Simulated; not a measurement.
System: H$_{2}$S$_{2}$ (charge 0, singlet). SMILES: SS
Geometry: optimised at B3LYP-D3(BJ)/def2-TZVP.

B3LYP/6-31G* beside other levels, property by property. Terms: non-relativistic; no spin-orbit coupling; dispersion terms only where a functional's name holds one; each state is the SCF solution reached for its charge and spin; frozen cores in correlated levels; 6-31G* and kin with 6d, 5d where marked; open shells spin-unrestricted; atomisation electronic, to ground-state atoms. CBS(X,Y): correlation extrapolated as X^-3; Hartree-Fock from the larger set. The bracket is a focal-point correction in the basis named. Ab initio and DFT rows: single points at B3LYP-D3(BJ) geometries, with unscaled harmonic terms from B3LYP/6-31G* at its own minima, enthalpies of formation by atomisation with measured atoms. Levels can end on unlike triplets.

Coupled cluster is a level with limits of its own, used here on species with T1 under 0.025 (0.045 for open shells) and stable references: (a) RI-MP2/CBS(aug-cc-pV(T+d)Z,aug-cc-pV(Q+d)Z)+[CCSD(T)-MP2]/aug-cc-pV(T+d)Z; (b) CCSD(T)/CBS(def2-TZVPPD,def2-QZVPPD).

```csv
property,B3LYP/6-31G*,B3LYP/STO-3G,PBE/def2-TZVPD,wB97X-V/def2-TZVPD,to compare with
atomisation energy (kcal/mol),226.5,283.7,246.2,244.5,242.3 coupled cluster (b)
enthalpy of formation at 298 K (kcal/mol),18.2,-39.1,-1.5,0.2,2.4 coupled cluster (b)
"S-S bond dissociation enthalpy at 298 K, to [SH] (HS) + [SH] (HS) (kcal/mol)",55.0,73.6,67.8,64.4,64.8 coupled cluster (b)
vertical ionisation energy to the doublet (eV),9.99,7.15,9.76,10.10,10.18 coupled cluster (a)
"proton affinity at S (heteroatom site), enthalpy at 298 K, to S[SH2+] (kcal/mol)",170.2,227.9,174.4,174.7,173.3 coupled cluster (b)
"H-S bond dissociation enthalpy at 298 K, to [S]S (HS2) + H atom (kcal/mol)",68.8,92.1,68.3,72.8,74.0 coupled cluster (b)
"vertical triplet-singlet gap, E(triplet) - E(singlet) (eV)",4.05,5.26,3.77,4.30,4.30 coupled cluster (a)
```

As the rows show:
- atomisation energy: B3LYP/6-31G* lies 15.8 kcal/mol below coupled cluster.
- enthalpy of formation at 298 K: B3LYP/6-31G* lies 15.8 kcal/mol above coupled cluster.
- S-S bond dissociation enthalpy at 298 K, to [SH] (HS) + [SH] (HS): B3LYP/6-31G* lies 9.8 kcal/mol below coupled cluster.
- vertical ionisation energy to the doublet: B3LYP/6-31G* lies 0.19 eV below coupled cluster.
- proton affinity at S (heteroatom site), enthalpy at 298 K, to S[SH2+]: B3LYP/6-31G* lies 3.1 kcal/mol below coupled cluster.
- H-S bond dissociation enthalpy at 298 K, to [S]S (HS2) + H atom: B3LYP/6-31G* lies 5.2 kcal/mol below coupled cluster.
- vertical triplet-singlet gap, E(triplet) - E(singlet): B3LYP/6-31G* lies 0.25 eV below coupled cluster.

The properties are those with a value to compare with, at most eight drawn at random. No case is left out for the size of its miss. Left out are saddle points of the reference geometry, anions that the best level run finds unbound, excited spin states, species near biochemistry, cases with under five habitual levels, runs that failed or whose electronic state is in doubt, and table entries that another table contradicts.
